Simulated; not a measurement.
**Molecular dynamics of C₂H₃NO₂**

input.yaml

```yaml
crystal:
  periodic: [false, false, false]
  atoms:
    - { symbol: "N", position_ang: [-0.552736, 1.908256, -0.156586] }
    - { symbol: C, position_ang: [-0.194546, 0.727513, -0.091998] }
    - { symbol: O, position_ang: [0.419399, -0.083341, -1.06784] }
    - { symbol: C, position_ang: [0.421477, -1.184263, -0.090409] }
    - { symbol: O, position_ang: [-0.220042, -0.298684, 0.897087] }
    - { symbol: H, position_ang: [-0.986745, 2.361966, 0.639647] }
    - { symbol: H, position_ang: [1.424237, -1.479698, 0.203508] }
    - { symbol: H, position_ang: [-0.218945, -2.008749, -0.38921] }
basis:
  gaussian: { orbitals: "6-31G" }
hamiltonian:
  xc: cam_b3lyp
md:
  timestep: 0.5
  n_steps: 231
  ensemble: nvt_langevin
  temperature: 400.0
  initial_velocities: maxwell_boltzmann
  seed: 685194
  friction: 0.01
scf:
  lower_state_search: "off"
```

Run as:

```bash
$ dft run input.yaml --threads 1 --pin off --max-ram 2048MiB --backend cpu --events-out ev --progress --plain --runs-dir out
```

It starts from a relaxed structure.

Output, in part (one step line in 8, the closing report, with atoms numbered from 0):

```
md step     0: t =     0.00 fs  T =   350.0 K  F+E_penalty+E_count = -7698.83371350 eV  E_kin = 0.361928 eV  (14 SCF iters)
md step     8: t =     4.00 fs  T =   227.9 K  F+E_penalty+E_count = -7698.73188079 eV  E_kin = 0.235713 eV  (24 SCF iters)
md step    16: t =     8.00 fs  T =   164.7 K  F+E_penalty+E_count = -7698.62995104 eV  E_kin = 0.170276 eV  (23 SCF iters)
md step    24: t =    12.00 fs  T =   186.6 K  F+E_penalty+E_count = -7698.65182262 eV  E_kin = 0.192978 eV  (23 SCF iters)
md step    32: t =    16.00 fs  T =   260.2 K  F+E_penalty+E_count = -7698.67913989 eV  E_kin = 0.269022 eV  (22 SCF iters)
md step    40: t =    20.00 fs  T =   239.3 K  F+E_penalty+E_count = -7698.60818607 eV  E_kin = 0.247418 eV  (23 SCF iters)
md step    48: t =    24.00 fs  T =   278.7 K  F+E_penalty+E_count = -7698.62631704 eV  E_kin = 0.288181 eV  (23 SCF iters)
md step    56: t =    28.00 fs  T =   333.6 K  F+E_penalty+E_count = -7698.68989161 eV  E_kin = 0.344954 eV  (23 SCF iters)
md step    64: t =    32.00 fs  T =   374.6 K  F+E_penalty+E_count = -7698.70256980 eV  E_kin = 0.387327 eV  (22 SCF iters)
md step    72: t =    36.00 fs  T =   438.3 K  F+E_penalty+E_count = -7698.73395679 eV  E_kin = 0.453226 eV  (22 SCF iters)
md step    80: t =    40.00 fs  T =   294.4 K  F+E_penalty+E_count = -7698.63123576 eV  E_kin = 0.304473 eV  (24 SCF iters)
md step    88: t =    44.00 fs  T =   230.9 K  F+E_penalty+E_count = -7698.58412989 eV  E_kin = 0.238754 eV  (22 SCF iters)
md step    96: t =    48.00 fs  T =   224.5 K  F+E_penalty+E_count = -7698.55400428 eV  E_kin = 0.232193 eV  (23 SCF iters)
md step   104: t =    52.00 fs  T =   264.3 K  F+E_penalty+E_count = -7698.59458592 eV  E_kin = 0.273288 eV  (23 SCF iters)
md step   112: t =    56.00 fs  T =   375.0 K  F+E_penalty+E_count = -7698.69344625 eV  E_kin = 0.387733 eV  (23 SCF iters)
md step   120: t =    60.00 fs  T =   394.4 K  F+E_penalty+E_count = -7698.67530791 eV  E_kin = 0.407810 eV  (23 SCF iters)
md step   128: t =    64.00 fs  T =   252.2 K  F+E_penalty+E_count = -7698.53617165 eV  E_kin = 0.260769 eV  (22 SCF iters)
md step   136: t =    68.00 fs  T =   311.7 K  F+E_penalty+E_count = -7698.55792419 eV  E_kin = 0.322331 eV  (23 SCF iters)
md step   144: t =    72.00 fs  T =   363.1 K  F+E_penalty+E_count = -7698.60903744 eV  E_kin = 0.375498 eV  (22 SCF iters)
md step   152: t =    76.00 fs  T =   235.5 K  F+E_penalty+E_count = -7698.50598394 eV  E_kin = 0.243524 eV  (23 SCF iters)
md step   160: t =    80.00 fs  T =   231.6 K  F+E_penalty+E_count = -7698.52492731 eV  E_kin = 0.239472 eV  (22 SCF iters)
md step   168: t =    84.00 fs  T =   272.1 K  F+E_penalty+E_count = -7698.57426087 eV  E_kin = 0.281389 eV  (22 SCF iters)
md step   176: t =    88.00 fs  T =   271.1 K  F+E_penalty+E_count = -7698.58071714 eV  E_kin = 0.280342 eV  (22 SCF iters)
md step   184: t =    92.00 fs  T =   317.1 K  F+E_penalty+E_count = -7698.51256203 eV  E_kin = 0.327923 eV  (23 SCF iters)
md step   192: t =    96.00 fs  T =   408.7 K  F+E_penalty+E_count = -7698.57667349 eV  E_kin = 0.422676 eV  (23 SCF iters)
md step   200: t =   100.00 fs  T =   378.5 K  F+E_penalty+E_count = -7698.56599343 eV  E_kin = 0.391435 eV  (22 SCF iters)
md step   208: t =   104.00 fs  T =   270.0 K  F+E_penalty+E_count = -7698.48413421 eV  E_kin = 0.279227 eV  (23 SCF iters)
md step   216: t =   108.00 fs  T =   356.6 K  F+E_penalty+E_count = -7698.58705335 eV  E_kin = 0.368727 eV  (24 SCF iters)
md step   224: t =   112.00 fs  T =   267.5 K  F+E_penalty+E_count = -7698.53359832 eV  E_kin = 0.276644 eV  (23 SCF iters)
md step   231: t =   115.50 fs  T =   203.3 K  F+E_penalty+E_count = -7698.56491970 eV  E_kin = 0.210242 eV  (24 SCF iters)
Total energy: -7698.56499737 eV, -282.9170453785 hartree
Atom 0 at    -0.597550     1.963021    -0.261292 Å, force     1.095420     0.008611     1.928136 eV/Å
Atom 1 at    -0.055804     0.840469    -0.115414 Å, force    -0.614289     0.582154    -1.262663 eV/Å
Atom 2 at     0.321496    -0.000156    -1.199300 Å, force    -0.781759     0.623351     0.535657 eV/Å
Atom 3 at     0.684303    -0.996221    -0.232205 Å, force     1.490877    -1.421699    -0.373676 eV/Å
Atom 4 at     0.330578    -0.123786     0.903903 Å, force    -0.044945     0.604042    -1.008017 eV/Å
Atom 5 at    -0.625103     2.586063     0.578963 Å, force    -0.434767    -0.692134    -0.847396 eV/Å
Atom 6 at     1.751381    -1.229398    -0.374562 Å, force    -0.264208     0.215463     0.716558 eV/Å
Atom 7 at     0.109540    -1.912077    -0.308515 Å, force    -0.446329     0.080213     0.311400 eV/Å
Dipole moment:     0.212954    -0.342569     0.320773 e Å
```

The run went to its last step. The mean temperature of the second half is 23 % below the set value. A run of 0.12 ps of so small a system gives no equilibrium averages. Limits of this set-up: no polarisation functions.

The same pairs are bonded in the first frame and the last. Pairs count as bonded within 1.25 times the sum of covalent radii (0.12 Å more for H–H).

Last frame:

```xyz
8
Properties=species:S:1:pos:R:3
N -0.598 1.963 -0.261
C -0.056 0.841 -0.115
O 0.322 0.000 -1.199
C 0.684 -0.996 -0.232
O 0.331 -0.124 0.904
H -0.625 2.586 0.579
H 1.751 -1.229 -0.375
H 0.110 -1.912 -0.308
```

The run took 15 min on 1 CPU thread of a shared host.
